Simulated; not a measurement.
Results of r²SCAN (plane waves, PAW) for rock-salt EuSe.

Numerical settings: plane-wave cutoff 500 eV, 12×12×12 k mesh, Fermi–Dirac smearing 0.05 eV, spin-polarised with parallel moments, scalar-relativistic PAW data made under PBE.

Computed at the level's own relaxed cell.

Problem. Predict the volume per atom and equilibrium lattice constant a.

Solution. 
- volume per atom: 28.70 Å³/atom
- equilibrium lattice constant a: 6.123 Å

Note: the magnetic order was assumed, not searched for or taken from measurement; the 4f shell is treated without U or exact exchange, so its levels and filling can be wrong.

Spin–orbit coupling is not included.

Static lattice: no zero-point or thermal effects.

The program is a code for electronic structure.
